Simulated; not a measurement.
# Which is lower?

Two relaxed structures of C₃H₆N (charge +1), closed shell (PBE0-D4/def2-TZVP; forces vanish, vibrations not checked).

A:

C1  (-0.976, 0.834, -0.294)
C2  (2.009, -0.933, -0.342)
C3  (0.936, -0.628, 0.075)
N4  (-0.325, -0.249, 0.538)
H5  (-1.079, 0.454, -1.307)
H6  (-1.946, 1.056, 0.148)
H7  (-0.323, 1.703, -0.273)
H8  (-0.941, -1.071, 0.562)
H9  (-0.247, 0.075, 1.510)
H10  (2.973, -1.212, -0.710)
(Å)

B:

```xyz
10
angstrom
C -0.7812 0.8699 0.3441
C -0.1870 -0.5010 0.4123
C 0.9295 -0.8663 -0.1041
N 2.0198 -1.2309 -0.6053
H 2.0743 -1.6032 -1.5521
H -1.7616 0.8017 -0.1323
H -0.1551 1.5680 -0.2067
H -0.7263 -1.2891 0.9429
H -0.9305 1.2352 1.3625
H 2.8929 -1.1731 -0.0835
```

Program: an electronic-structure code. Basis: def2-TZVPP. Cores are frozen in the correlated methods. B3LYP uses VWN-RPA correlation.

(1) Which structure is lower at CCSD(T), and by how much? (To be estimated.)

T1 diagnostic: at most 0.015.

## Answers

(1) The calculation gives: B, by 1.125 eV (electronic energy, against the other). By their contacts, A is C₃H₆N ([CH][C][NH2][CH3]), total charge +1 and B is C₃H₆N ([CH3][CH][C][NH2]), total charge +1.

All methods give the same order:

| method | E(B) − E(A) (eV) |
| --- | --- |
| PBE-D4 | -1.470 |
| r2SCAN-D4 | -1.479 |
| PBE0-D4 | -1.419 |
| B3LYP-D4 | -1.385 |
| wB97M-V | -1.305 |
| HF | -1.316 |
| MP2 | -0.983 |
| CCSD | -1.133 |
| CCSD(T) | -1.125 |

Labels in which every atom is bracketed show which atoms are joined, not bond orders.

For scale, one of the runs: CCSD(T)/def2-TZVPP, 208 basis functions, launched by `dft run in.yaml --threads 2 --pin off --events-out ev --progress --plain --max-ram 4352MiB`. Hardware: 2 CPU threads of an Arm Neoverse V1, shared host. Wall time 88 s; peak host memory 2.9 GiB.
